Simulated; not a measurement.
Spin states of AlH ([AlH]). Each multiplicity (1, 3) was relaxed separately, from its own PBE0/def2-TZVP geometry; that of the singlet:

```xyz
2

Al     0.8322    -0.0095    -0.0068
H     -0.8322     0.0095     0.0068
```

Charge 0. Energies are electronic, without zero-point terms. Runs at multiplicity 5 are not shown (unconverged, doubtful or too high), so this orders the listed states alone. The multiplicity alone is fixed; the spatial state is the one that the search reached.

**Question.** What spin state does frozen-core CCSD(T)/def2-TZVP (unrestricted) prefer here?

**Answer.** Singlet < triplet. The singlet lies lowest; the triplet follows 42.9 kcal/mol above it.

```json
[
 {"state": "singlet", "ΔE (kcal/mol)": "0.0", "<S²> of the reference": "0.16", "point group": "C∞v", "bonding": "same bonds", "Hessian": "minimum"},
 {"state": "triplet", "ΔE (kcal/mol)": "42.9", "<S²> of the reference": "2.01", "point group": "C∞v", "bonding": "same bonds", "Hessian": "minimum"}
]
```

- singlet: Bond lengths (Å): Al1–H2 1.649.
- triplet: Distances (Å): Al1–H2 1.601.

singlet: <S²> of the reference determinant is 0.16 against 0.00 for a pure state.
singlet: The T1 diagnostic is 0.088, a warning sign for a single-reference method.
